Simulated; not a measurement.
We consider 1T (CdI2-type) TaS₂, described by PBEsol (plane waves, PAW).

Rigid layers of the crystal as relaxed at this level are moved apart or together:

```tsv
run	k mesh	layer repeat (Å)	energy against free layers (meV/Å²)	gap on the mesh (eV)
1	12×12×6	5.6	-3.48	0.000
2	12×12×6	5.75	-5.71	0.000
3	12×12×6	5.9	-6.44	0.000
4	12×12×6	6.1	-6.13	0.000
5	12×12×6	6.4	-4.60	0.000
6	12×12×6	6.9	-2.17	0.000
7	12×12×4	7.9	-0.39	0.000
8	12×12×4	9.9	0.01	0.000
```

The lowest energy of these points lies at a layer repeat of 5.90 Å.

Spin–orbit coupling is not included. The cell is the undistorted one with a single formula unit, so it can't hold the charge-density wave of real 1T-TaS₂, and the zero gaps don't speak for the insulating low-temperature phase.

Note: the cell comes from a level without a dispersion term, which matters for the spacing of layers, chains or molecules.
